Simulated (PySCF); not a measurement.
Job for PySCF: U-B3LYP/6-31G* on C2H4 (SMILES C=C), a point of a bond scan (R = 1.896 Å).

```python
from pyscf import gto, scf, dft, mp
from pyscf.data.elements import chemcore

mol = gto.M(
    atom='''
    C    -0.66203009   -0.00497945   -0.01848744
    C     0.66203009    0.00497945    0.01848744
    H    -1.67205335    1.59932363    0.00021010
    H    -1.22384631   -0.93029085   -0.06097800
    H     1.23918624   -0.91176517    0.00780313
    H     1.22384631    0.93029085    0.06097800
    ''',
    basis='6-31g*',
    cart=True,
    charge=0, spin=0, verbose=3, max_memory=1800)
mf = dft.UKS(mol, xc='b3lyp')
mf.conv_tol = 1e-8
mf.max_cycle = 100
mf.init_guess_breaksym = True
mf.kernel()
if not mf.converged:
    mf = mf.newton().run(mf.mo_coeff, mf.mo_occ)
for _ in range(4):
    mo, _, stable, _ = mf.stability(return_status=True)
    if stable:
        break
    mf.kernel(mf.make_rdm1(mo, mf.mo_occ))
```

The log:

```
converged SCF energy = -78.465698988884  <S^2> = 4.3623097e-07  2S+1 = 1.0000009
<class 'pyscf.dft.uks.UKS'> wavefunction is stable in the internal stability analysis
```

The calculation finished and met its thresholds.

Cost: about 9 core-seconds (a rough figure).
